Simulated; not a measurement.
## Nudged elastic band run: C2H2FNO

Input:

```yaml
crystal:
  periodic: [false, false, false]
  atoms:
    - { symbol: "N", position_ang: [-1.330136, -0.364329, 0.320019] }
    - { symbol: C, position_ang: [-0.137752, 0.035233, 0.369822] }
    - { symbol: F, position_ang: [0.473088, 0.502427, 1.463936] }
    - { symbol: C, position_ang: [0.743827, 0.022522, -0.847124] }
    - { symbol: O, position_ang: [1.886649, 0.397178, -0.831738] }
    - { symbol: H, position_ang: [-1.794341, -0.290902, 1.232849] }
    - { symbol: H, position_ang: [0.219865, -0.370129, -1.753465] }
basis:
  gaussian: { orbitals: def2-SVP }
hamiltonian:
  xc: r2scan
  dispersion: d4
neb:
  order_check: false
  images: 9
  f_tol: 0.05
  max_iterations: 60
  initial_path: idpp
  final_atoms:
    - { symbol: "N", position_ang: [-1.23846699, -0.1917669, 0.9031361] }
    - { symbol: C, position_ang: [-0.05334252, 0.12390192, 0.61805345] }
    - { symbol: F, position_ang: [0.75083803, 0.6142163, 1.54896002] }
    - { symbol: C, position_ang: [0.61637177, 0.0105203, -0.72778315] }
    - { symbol: O, position_ang: [1.75624194, 0.32961728, -0.93077404] }
    - { symbol: H, position_ang: [-1.71187088, -0.55070541, 0.06756973] }
    - { symbol: H, position_ang: [-0.05857134, -0.40378348, -1.52486312] }
```

Launched with:

```bash
$ dft run input.yaml --threads 2 --pin off --max-ram 3072MiB --backend cpu --events-out ev --progress --plain --runs-dir out
```

Output, in part (warnings, iteration lines, the closing report on the highest movable image, with atoms numbered from 0):

```
NEB end point (image 0): max|allowed force component| = 1.762e-3 eV/Å (the criterion of neb.relax_end_points is 1.000e-2)
NEB end point (image 10): max|allowed force component| = 1.390e-2 eV/Å (the criterion of neb.relax_end_points is 1.000e-2)
NEB iter   1: max|band force component| = 4.243e0 eV/Å  barrier→ = 2.1583 eV  barrier← = 2.0141 eV  Δτ_max = 0.1976 Å  (316 SCF iters)
NEB iter   2: max|band force component| = 2.761e0 eV/Å  barrier→ = 1.9415 eV  barrier← = 1.7973 eV  Δτ_max = 0.1366 Å  (330 SCF iters)
NEB iter   3: max|band force component| = 2.180e0 eV/Å  barrier→ = 1.5765 eV  barrier← = 1.4323 eV  Δτ_max = 0.1862 Å  (297 SCF iters)
NEB iter   4: max|band force component| = 1.753e0 eV/Å  barrier→ = 1.2160 eV  barrier← = 1.0718 eV  Δτ_max = 0.1870 Å  (312 SCF iters)
NEB iter   5: max|band force component| = 1.070e0 eV/Å  barrier→ = 0.9632 eV  barrier← = 0.8190 eV  Δτ_max = 0.0759 Å  (315 SCF iters)
NEB iter   6: max|band force component| = 6.365e-1 eV/Å  barrier→ = 0.9205 eV  barrier← = 0.7763 eV  Δτ_max = 0.0386 Å  (278 SCF iters)
NEB iter   7: max|band force component| = 3.693e-1 eV/Å  barrier→ = 0.9200 eV  barrier← = 0.7758 eV  CI = image 5  Δτ_max = 0.0498 Å  (280 SCF iters)
NEB iter   8: max|band force component| = 3.598e-1 eV/Å  barrier→ = 0.9269 eV  barrier← = 0.7827 eV  CI = image 5  Δτ_max = 0.0406 Å  (279 SCF iters)
NEB iter   9: max|band force component| = 3.826e-1 eV/Å  barrier→ = 0.9268 eV  barrier← = 0.7826 eV  CI = image 5  Δτ_max = 0.0172 Å  (282 SCF iters)
NEB iter  10: max|band force component| = 1.902e-1 eV/Å  barrier→ = 0.9215 eV  barrier← = 0.7773 eV  CI = image 5  Δτ_max = 0.0119 Å  (283 SCF iters)
NEB iter  11: max|band force component| = 6.393e-2 eV/Å  barrier→ = 0.9211 eV  barrier← = 0.7769 eV  CI = image 5  Δτ_max = 0.0203 Å  (289 SCF iters)
NEB iter  12: max|band force component| = 6.848e-2 eV/Å  barrier→ = 0.9203 eV  barrier← = 0.7761 eV  CI = image 5  Δτ_max = 0.0102 Å  (282 SCF iters)
NEB iter  13: max|band force component| = 6.066e-2 eV/Å  barrier→ = 0.9200 eV  barrier← = 0.7758 eV  CI = image 5  Δτ_max = 0.0102 Å  (287 SCF iters)
NEB iter  14: max|band force component| = 4.390e-2 eV/Å  barrier→ = 0.9197 eV  barrier← = 0.7756 eV  CI = image 5  Δτ_max = 0.0000 Å  (570 SCF iters)
Total energy: -8347.89178401 eV, -306.7793646582 hartree
Atom 0 at    -1.146195    -0.409999     0.675577 Å, force     0.009075     0.005395     0.004318 eV/Å
Atom 1 at    -0.002006    -0.020363     0.509860 Å, force    -0.005564    -0.004165    -0.019599 eV/Å
Atom 2 at     0.865740     0.237390     1.521336 Å, force     0.010760    -0.001717     0.008057 eV/Å
Atom 3 at     0.663326     0.233241    -0.832660 Å, force     0.001982    -0.007865     0.009936 eV/Å
Atom 4 at     1.814594     0.546866    -0.969011 Å, force    -0.005567     0.011792     0.000678 eV/Å
Atom 5 at    -2.087095    -0.733721     0.736081 Å, force    -0.011307     0.001947    -0.001956 eV/Å
Atom 6 at    -0.047164     0.078586    -1.686885 Å, force     0.000622    -0.005387    -0.001435 eV/Å
Dipole moment:    -0.706887    -0.209467    -0.134676 e Å
```

The forces met the threshold. A vibrational analysis at the climbing image gives one clearly imaginary mode, 925i cm⁻¹: a first-order saddle point.

Final band (atoms are numbered from 1 in the order of the input):

| image | path coordinate (Å) | energy (eV) | angle H6–N1–C2 (°) |
| --- | --- | --- | --- |
| 0 | 0.00 | 0.00 | 112 |
| 1 | 0.19 | 0.04 | 118 |
| 2 | 0.39 | 0.19 | 129 |
| 3 | 0.58 | 0.46 | 143 |
| 4 | 0.77 | 0.77 | 163 |
| 5 | 0.96 | 0.92 | 176 |
| 6 | 1.16 | 0.77 | 154 |
| 7 | 1.36 | 0.48 | 135 |
| 8 | 1.56 | 0.28 | 121 |
| 9 | 1.76 | 0.17 | 114 |
| 10 | 1.96 | 0.14 | 110 |

The run took 2.5 min on 2 threads of Intel(R) Xeon(R) Platinum 8488C (Sapphire Rapids), on a shared host, peak memory 0.18 GiB.
